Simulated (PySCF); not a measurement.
# Peak assignment

Mapped SMILES: `[CH2:1]=[CH:2][CH2:3][NH2:4]` (H(Xn): hydrogen on atom n). Ha(C1) is cis to C3; Hb(C1) is trans to C3.

[PySCF: shielding tensors at B97-2/pcSseg-2 (GIAO); coordinates at the PBE0-D3(BJ)/def2-TZVP level; equivalent nuclei averaged; one computed conformer; non-relativistic; isolated molecule]

δ = σ(ref) − σ, references computed at the same level: ¹³C (185.38 ppm) and ¹H (31.64 ppm) vs TMS.

(1) Assign these signals to the numbered atoms. ¹³C{¹H} NMR (computed): δ 152.1, 121.4, 53.1.

(2) Assign these signals to the numbered atoms. ¹H NMR (400 MHz, computed): δ 6.44 (m, 1H), 5.39 (m, 1H), 5.25 (m, 1H), 3.47 (d, 2H), 0.50 (br s, 2H).

Answers

(1) 
152.1 → C2, alkene CH: the olefinic region
121.4 → C1, terminal =CH2 carbon: as expected for a trigonal carbon in a double bond
53.1 → C3, allylic sp3 CH2 bonded to N: pulled downfield by the heteroatom

(2) 
6.44 → H(C2), hydrogen on an alkene CH: a vinylic proton, deshielded by the sp2 carbon and the C=C anisotropy
5.39 → Ha(C1), hydrogen on a terminal =CH2 carbon: attached to an sp2 carbon and in the plane of the double bond
5.25 → Hb(C1), hydrogen on a terminal =CH2 carbon
3.47 → H(C3), hydrogen on an allylic sp3 CH2 bonded to N: its carbon carries N, an electronegative neighbour
0.50 → H(N4), hydrogen on an amine nitrogen: exchangeable; this is the value without hydrogen bonding to other molecules

OH and NH positions are those of a molecule without intermolecular hydrogen bonds; in solution they move with solvent, concentration and temperature, and exchange usually removes their couplings. Shifts are as computed. Against solution values, carbons near 30 ppm lie about +3 ppm off and those near 130 ppm about +7 ppm. Of 1211 compounds with measured shifts, 218 miss one by over three times the rms of a fit or turn the order of signals round; such compounds aren't used in these exercises. No couplings were computed; multiplicities are counted from neighbouring protons, with m where these are inequivalent, close in shift, in a saturated or five-membered ring or joined by F or P, and br s for small geminal =CH2 splittings.

Time and hardware: the B97-2/pcSseg-2 NMR shielding run behind this (11 atoms in its input) needed 31 s of wall time on one thread of Arm Neoverse N1, with a peak memory of 0.82 GiB. The host was shared with other jobs, which can slow a run.
